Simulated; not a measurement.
Input file for the program: R-CCSD(T)/aug-cc-pVDZ on CH2F2 (SMILES FCF).

Input:
```yaml
crystal:
  periodic: [false, false, false]
  atoms:
    - {symbol: F, position_ang: [-0.07304202, 0.77836557, 3.24697351]}
    - {symbol: C, position_ang: [0.00293579, -0.57225547, 3.43976484]}
    - {symbol: F, position_ang: [-1.20562991, -1.11334447, 3.10295023]}
    - {symbol: H, position_ang: [0.18326826, -0.76075921, 4.49892568]}
    - {symbol: H, position_ang: [0.76084123, -0.97504861, 2.77065118]}
basis:
  gaussian:
    orbitals: aug-cc-pVDZ
magnetization: {spin_polarized: false}
correlation: {method: ccsd_t, electrons: outside_noble_gas}
scf: {lower_state_search: off}
```

The head of its log:

```
WARN dft: RAYON_NUM_THREADS=1 ignored (pool sized by the plan → 1); use --threads N
Functional definition: HF
these checks for a lower state are left out or cut short: stability, starts, cluster_reference, orbital_swaps, neighbouring_geometries, increment
integrals: 0.08 GiB planned
824 factors; integrals over basis functions are off by at most 6.6e-4 eV
mean field: 0.15 GiB planned
mean field evaluation 1: about -6472.9086 eV, gradient 2.8e1 eV
mean field evaluation 2: about -6472.9094 eV, gradient 2.8e1 eV
mean field evaluation 4: about -6474.4171 eV, gradient 2.4e0 eV
mean field evaluation 8: about -6474.4364 eV, gradient 8.4e-5 eV
mean field -6474.43636637 eV, -237.9311479335 hartree, gradient 7.4e-7 eV, S^2 0.000000; 0 other end points of the search recorded, 0 dependent functions left out
3 core orbitals not correlated
reference -6474.43636637 eV, -237.9311479335 hartree; 10, 10 occupied and 74, 74 virtual orbitals, 824 factors
```

Predict the final total energy.

-238.5155 hartree (reference determinant -237.9311, T1 diagnostic 0.013).
